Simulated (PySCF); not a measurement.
**HOMO energy and vertical ionisation energy**

ωB97X-D3(BJ)/ma-def2-TZVP single points (PySCF) on relaxed neutral molecules. The ionisation energy is the difference of two SCF energies at the neutral's structure.

```json
{"molecule": "`CCNC` (C3H9N)", "−ε(HOMO) / eV": "8.77", "vertical ionisation energy / eV": "8.69"}
{"molecule": "dimethylamine, `CNC` (C2H7N)", "−ε(HOMO) / eV": "8.90", "vertical ionisation energy / eV": "8.93"}
{"molecule": "`CN1CC1` (C3H7N)", "−ε(HOMO) / eV": "9.24", "vertical ionisation energy / eV": "9.13"}
{"molecule": "ethanamine, `CCN` (C2H7N)", "−ε(HOMO) / eV": "9.46", "vertical ionisation energy / eV": "?"}
{"molecule": "methylamine, `CN` (CH5N)", "−ε(HOMO) / eV": "9.47", "vertical ionisation energy / eV": "9.75"}
{"molecule": "2,2-dimethylaziridine, `CC1(C)CN1` (C4H9N)", "−ε(HOMO) / eV": "9.48", "vertical ionisation energy / eV": "9.32"}
{"molecule": "ethanimine, `CC=N` (C2H5N)", "−ε(HOMO) / eV": "10.20", "vertical ionisation energy / eV": "10.26"}
{"molecule": "butyronitrile, `CCCC#N` (C4H7N)", "−ε(HOMO) / eV": "11.76", "vertical ionisation energy / eV": "11.84"}
{"molecule": "propanenitrile, `CCC#N` (C3H5N)", "−ε(HOMO) / eV": "11.82", "vertical ionisation energy / eV": "12.01"}
```

Question: Fit a straight line to the complete rows and predict the ionisation energy of ethanamine, `CCN` (C2H7N).

Answer: IE = -0.540 + 1.058·(−ε) (8 points, rms 0.12 eV, correlation 0.995). At 9.46 this gives 9.47 eV; the calculation itself gave 9.60 eV, so the fit is off by 0.13.

(ethanamine) Run with `OMP_NUM_THREADS=1 python redox_run.py task.json out` on 1 thread of Arm Neoverse V1, a shared host. Structures, frequencies and single points: 3.2 min of wall time.
